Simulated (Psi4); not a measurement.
# C4H8 (SMILES C=CCC) at HF/STO-3G

What is the vertical singlet–triplet gap of C4H8 at HF/STO-3G? 

The calculation is run with Psi4 1.11.

### Step 1. The structure to begin with

C4H8: 12 atoms, total charge 0, spin state singlet. As SMILES, `C=CCC`. The shape is that of a PBE0-D4/def2-TZVP optimisation. This is one conformer, not always the lowest.

Bond lengths: C1–C2 1.325 Å, C2–C3 1.492 Å, C3–C4 1.525 Å, C1–H5 1.086 Å, C1–H6 1.084 Å, C2–H7 1.090 Å, C3–H8 1.094 Å, C3–H9 1.097 Å, C4–H10 1.093 Å, C4–H11 1.092 Å, C4–H12 1.092 Å. Some angles: C1–C2–C3 125.3°, C2–C3–C4 112.5°, C1–C2–H7 118.9°, C3–C2–H7 115.8°, C2–C1–H5 121.3°, C2–C1–H6 121.7°, C2–C3–H8 109.5°, C2–C3–H9 109.0°, C4–C3–H8 110.2°, C4–C3–H9 108.9°.

### Step 2. Energy and forces at HF/STO-3G

Input file input.inp:

```
memory 1600 mb

molecule m {
  0 1
  C     -0.102800     1.905000     0.560800
  C      0.327700     0.889700    -0.174300
  C     -0.446000    -0.352500    -0.465500
  C      0.258200    -1.608200     0.036200
  H     -1.092900     1.899200     1.007100
  H      0.512900     2.778300     0.742300
  H      1.330000     0.935100    -0.599700
  H     -1.442300    -0.274800    -0.019600
  H     -0.593000    -0.436900    -1.549400
  H      1.253200    -1.704600    -0.406500
  H      0.380200    -1.579000     1.121300
  H     -0.308300    -2.506700    -0.218800
  symmetry c1
}

set basis STO-3G
set puream true
set e_convergence 1e-09
set d_convergence 1e-08
set scf_type pk

result, w = gradient('scf', return_wfn=True)
oeprop(w, 'DIPOLE', 'MULLIKEN_CHARGES', 'MAYER_INDICES')
```

Launch:

```sh
$ psi4 -i input.inp -o input.out -n 1
```

input.out:

```text
[...]
  Running in c1 symmetry.
[...]
  Nuclear repulsion =  117.580101092831953
[...]
  Multiplicity = 1
[...]
  Nalpha       = 16
  Nbeta        = 16
[...]
    Number of basis functions: 28
[...]
   @RHF iter   1:  -154.22970042988905   -3.53626e+00   3.76971e-03 ADIIS/DIIS
[...]
   @RHF iter  10:  -154.23844923459657   -6.53699e-13   4.87642e-09 DIIS
[...]
    Orbital Energies [Eh]
    ---------------------
    Doubly Occupied:
       1A    -11.049077     2A    -11.038094     3A    -11.022164
       4A    -11.006132     5A     -1.034618     6A     -0.943216
       7A     -0.815044     8A     -0.711571     9A     -0.605601
      10A     -0.568284    11A     -0.548640    12A     -0.492910
      13A     -0.483421    14A     -0.447754    15A     -0.429000
      16A     -0.307424
[...]
  @RHF Final Energy:  -154.23844923459657
   => Energetics <=
    Nuclear Repulsion Energy =            117.5801010928319528
    One-Electron Energy =                -440.6312001316454143
    Two-Electron Energy =                 168.8126498042168748
    Total Energy =                       -154.2384492345965725
[...]
  -Total Gradient:
     Atom            X                  Y                   Z
    ------   -----------------  -----------------  -----------------
       1       -0.005589455358     0.020673347539     0.013836472159
       2       -0.010329288959    -0.042978536385    -0.019484080662
       3        0.026196451323     0.006736746432     0.015429257982
       4       -0.011462646866     0.019037947187    -0.008091300641
       5       -0.004307363378    -0.001811280711     0.000874115314
       6        0.002666411057     0.001715581127    -0.000075772374
       7        0.004039383978     0.000997794611    -0.000937826256
       8       -0.005421958965     0.001760583927     0.001376584653
       9       -0.000982420825     0.000293874159    -0.005142927826
      10        0.005846616366    -0.001447619906    -0.001774113391
      11        0.001164334188     0.000215500881     0.005285951528
      12       -0.001820062561    -0.005193938861    -0.001296360489
[...]
 Multipole Moments:
 ------------------------------------------------------------------------------------
     Multipole            Electronic (a.u.)      Nuclear  (a.u.)        Total (a.u.)
 ------------------------------------------------------------------------------------
 L = 1.  Multiply by 2.5417464519 to convert [e a0] to [Debye]
 Dipole X            :          0.0312093           -0.0276111            0.0035982
 Dipole Y            :          1.9553247           -2.0526920           -0.0973674
 Dipole Z            :         -0.1750057            0.1302698           -0.0447359
 Magnitude           :                                                    0.1072131
[...]
  Mulliken Charges: (a.u.)
   Center  Symbol    Alpha    Beta     Spin     Total
       1     C     3.06912  3.06912  0.00000 -0.13824
       2     C     3.02423  3.02423  0.00000 -0.04847
       3     C     3.05147  3.05147  0.00000 -0.10294
       4     C     3.08541  3.08541  0.00000 -0.17081
       5     H     0.47216  0.47216  0.00000  0.05567
       6     H     0.47063  0.47063  0.00000  0.05874
       7     H     0.47313  0.47313  0.00000  0.05373
       8     H     0.47061  0.47061  0.00000  0.05877
       9     H     0.47040  0.47040  0.00000  0.05919
      10     H     0.47153  0.47153  0.00000  0.05694
      11     H     0.47060  0.47060  0.00000  0.05879
[...]
```

Wall time 3.3 s (1 thread of Intel Xeon Platinum 8375C at 2.90GHz (Ice Lake), shared host); peak memory 0.18 GiB.

### Step 3. The triplet

Input file job.py:

```python
import psi4

psi4.set_memory('1600 MB')
psi4.set_num_threads(1)
psi4.core.set_output_file('run.log', False)

molecule = psi4.geometry("""
0 3
C     -0.102800     1.905000     0.560800
C      0.327700     0.889700    -0.174300
C     -0.446000    -0.352500    -0.465500
C      0.258200    -1.608200     0.036200
H     -1.092900     1.899200     1.007100
H      0.512900     2.778300     0.742300
H      1.330000     0.935100    -0.599700
H     -1.442300    -0.274800    -0.019600
H     -0.593000    -0.436900    -1.549400
H      1.253200    -1.704600    -0.406500
H      0.380200    -1.579000     1.121300
H     -0.308300    -2.506700    -0.218800
units angstrom
symmetry c1
no_reorient
no_com
""")

psi4.set_options({
    'basis': 'STO-3G',
    'reference': 'uhf',
    'puream': True,
    'e_convergence': 1e-09,
    'd_convergence': 1e-08,
    'scf_type': 'pk',
    'maxiter': 100,
})

result, w = psi4.gradient('hf', return_wfn=True)
psi4.oeprop(w, 'QUADRUPOLE', 'MAYER_INDICES', 'MULLIKEN_CHARGES')
print('gradient / Eh bohr^-1')
print(result.np.round(6))
print(f'energy = {w.energy():.10f} Eh')
for k, v in sorted(psi4.core.scalar_variables().items()):
    print(f'{k:45s} {v:18.10f}')
```

Launch:

```sh
$ python job.py
```

run.log (excerpt; [...] marks lines left out):

```text
[...]
  Running in c1 symmetry.
[...]
  Nuclear repulsion =  117.580101092831953
[...]
  Multiplicity = 3
[...]
  Nalpha       = 17
  Nbeta        = 15
[...]
    Number of basis functions: 28
[...]
   @UHF iter   1:  -154.06888598992401   -3.37545e+00   5.63788e-03 ADIIS/DIIS
[...]
   @UHF iter  14:  -154.10479964673988   -3.12639e-13   5.77865e-09 DIIS
[...]
   @S^2 Observed:                2.022258117E+00
[...]
  @UHF Final Energy:  -154.10479964673988
   => Energetics <=
    Nuclear Repulsion Energy =            117.5801010928319528
    One-Electron Energy =                -440.5333808280128665
    Two-Electron Energy =                 168.8484800884410220
    Total Energy =                       -154.1047996467398775
  UHF NO Occupations:
  HONO-2 :   15  A 1.9953310
  HONO-1 :   16  A 1.0000000
[...]
  -Total Gradient:
     Atom            X                  Y                   Z
    ------   -----------------  -----------------  -----------------
       1        0.100850927534    -0.225365315012    -0.165815952553
       2       -0.117811609500     0.204062529973     0.163202747619
       3        0.022096070040    -0.000762528158     0.012364788756
       4       -0.010518609824     0.021168214971    -0.007877262088
       5       -0.006040591831    -0.002430298772     0.001550599610
       6        0.004084933538     0.003123849868    -0.000361649090
       7        0.006806755898     0.001652065777    -0.002442586668
       8       -0.004699570713     0.002574371112     0.001429342967
       9        0.000150985857     0.001894790824    -0.004043451339
      10        0.005992082747    -0.001610480922    -0.001779069494
      11        0.001134508124     0.000360675118     0.005287596837
      12       -0.002045881872    -0.004667874780    -0.001515104557
[...]
```

The script printed:

```text
gradient / Eh bohr^-1
[[ 1.00851e-01 -2.25365e-01 -1.65816e-01]
 [-1.17812e-01  2.04063e-01  1.63203e-01]
 [ 2.20960e-02 -7.63000e-04  1.23650e-02]
 [-1.05190e-02  2.11680e-02 -7.87700e-03]
 [-6.04100e-03 -2.43000e-03  1.55100e-03]
 [ 4.08500e-03  3.12400e-03 -3.62000e-04]
 [ 6.80700e-03  1.65200e-03 -2.44300e-03]
 [-4.70000e-03  2.57400e-03  1.42900e-03]
 [ 1.51000e-04  1.89500e-03 -4.04300e-03]
 [ 5.99200e-03 -1.61000e-03 -1.77900e-03]
 [ 1.13500e-03  3.61000e-04  5.28800e-03]
 [-2.04600e-03 -4.66800e-03 -1.51500e-03]]
energy = -154.1047996467 Eh
CURRENT ENERGY                                   -154.1047996467
CURRENT REFERENCE ENERGY                         -154.1047996467
DD SOLVATION ENERGY                                 0.0000000000
HF KINETIC ENERGY                                 153.6072516205
HF POTENTIAL ENERGY                              -307.7120512673
HF TOTAL ENERGY                                  -154.1047996467
HF VIRIAL RATIO                                     2.0032390920
NUCLEAR REPULSION ENERGY                          117.5801010928
ONE-ELECTRON ENERGY                              -440.5333808280
PCM POLARIZATION ENERGY                             0.0000000000
PE ENERGY                                           0.0000000000
SCF ITERATION ENERGY                             -154.1047996467
SCF ITERATIONS                                     14.0000000000
SCF TOTAL ENERGY                                 -154.1047996467
TWO-ELECTRON ENERGY                               168.8484800884
```

It took 2.5 s on 1 thread of Intel Xeon Platinum 8375C at 2.90GHz (Ice Lake), shared host; peak memory 0.18 GiB.

### Step 4. Results

At HF/STO-3G:

| quantity | value |
| --- | --- |
| singlet: total energy | -154.23845 Eh |
| singlet: dipole moment | 0.27 D |
| singlet: HOMO energy | -8.37 eV |
| singlet: LUMO energy | 8.83 eV |
| singlet: HOMO–LUMO gap | 17.20 eV |
| singlet: largest force on an atom | 2.484 eV/Å |
| triplet: total energy | -154.10480 Eh |
| triplet: dipole moment | 0.05 D |
| triplet: HOMO energy (highest over α and β) | -4.88 eV |
| triplet: LUMO energy (lowest over α and β) | 5.17 eV |
| triplet: ⟨S²⟩ | 2.022 |
| triplet: largest force on an atom | 15.294 eV/Å |
| vertical energy of the triplet above the singlet | 3.637 eV |

What this shows: At this shape the triplet lies 3.64 eV (351 kJ/mol) above the singlet. The largest force (singlet) is 2.48 eV/Å: the shape isn't a stationary point for this species at this level. In a minimal basis such a difference can be off by several eV, whatever the method. Mulliken charges (singlet) run from -0.17 on C4 to +0.06 on H9.
